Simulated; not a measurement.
Results of r²SCAN (plane waves, PAW) for CdAs2 (I4₁22, No. 98; structure not from a measured cell).

Run with plane-wave cutoff 560 eV, 8×8×8 k mesh, Fermi–Dirac smearing 0.01 eV, scalar-relativistic PAW data made under PBE.

Cell (relaxed with PBEsol):

```yaml
crystal:
  lattice:
    - [-3.97588, 3.97588, 2.33227]
    - [3.97588, -3.97588, 2.33227]
    - [3.97588, 3.97588, -2.33227]
  atoms:
    - { symbol: Cd, position: [0.75000, 0.25000, 0.50000] }
    - { symbol: Cd, position: [0.00000, 0.00000, 0.00000] }
    - { symbol: As, position: [0.37500, 0.56636, 0.69136] }
    - { symbol: As, position: [0.31636, 0.12500, 0.69136] }
    - { symbol: As, position: [0.87500, 0.68364, 0.30864] }
    - { symbol: As, position: [0.43364, 0.62500, 0.30864] }
```

### Question
What does this level give for the band gap, smallest direct gap on the k points sampled and direct gap at Γ?

### Answer

- band gap: 0.68 eV
- smallest direct gap on the k points sampled: 1.20 eV
- direct gap at Γ: 1.59 eV

Note: cell and atoms aren't relaxed at this level (largest force component 0.13 eV/Å, pressure 1.4 GPa); this cell isn't known to be the ambient phase, and symmetry holds it in the calculation.

Spin–orbit coupling is not included.

Static lattice: no zero-point or thermal effects.

It cost about 3 core-minutes (a rough figure) of CPU time.

The program is a quantum-chemistry and plane-wave code.
